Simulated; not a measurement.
Results of PBEsol (PAW) for chalcopyrite CdSnP2.

Run with plane-wave cutoff 520 eV, 8×8×8 k mesh, Fermi–Dirac smearing 0.01 eV, scalar-relativistic PAW data made under PBE.

Shape and atoms are relaxed at each volume.

Pressure at four volumes; x = ln(V/25.055 Å³). One pressure is withheld.

| V (Å³/atom) | x | P (GPa) |
|---|---|---|
| 24.052 | -0.0409 | 2.90 |
| 25.055 | 0.0000 | -0.02 |
| 25.556 | 0.0198 | -1.24 |
| 26.057 | 0.0392 | ? |

Task: Pass a parabola P(x) through the three rows shown, estimate the bulk modulus and its pressure derivative near zero pressure, and predict the withheld pressure.

Result: Slopes between the rows: (-0.02 − (2.90))/(0.0000 − (-0.0409)) = -71.39 and (-1.24 − (-0.02))/(0.0198 − (0.0000)) = -61.62 GPa. Their difference over the span 0.0607 is c = 9.77/0.0607 = 161.0 GPa, so P(x) = 2.90 + (-71.39)(x − (-0.0409)) + 161.0 (x − (-0.0409))(x − (0.0000)). At the middle row B = −dP/dx = −[-71.39 + 161.0 × 0.0409] = 64.8 GPa, and B′ = dB/dP = 2c/B = 5.0. At x = 0.0392 the parabola gives -2.31 GPa; the run gives -2.34 GPa. The Birch–Murnaghan fit to the energies at all volumes has B0 = 64.9 GPa and B′ = 4.7.

Note: the relaxation could not lower the start's symmetry, so the cell can be a saddle point above a distorted one; the bulk modulus comes from volumes at which shape and atoms were relaxed.

Spin–orbit coupling is not included.

The program is a quantum-chemistry and plane-wave code.
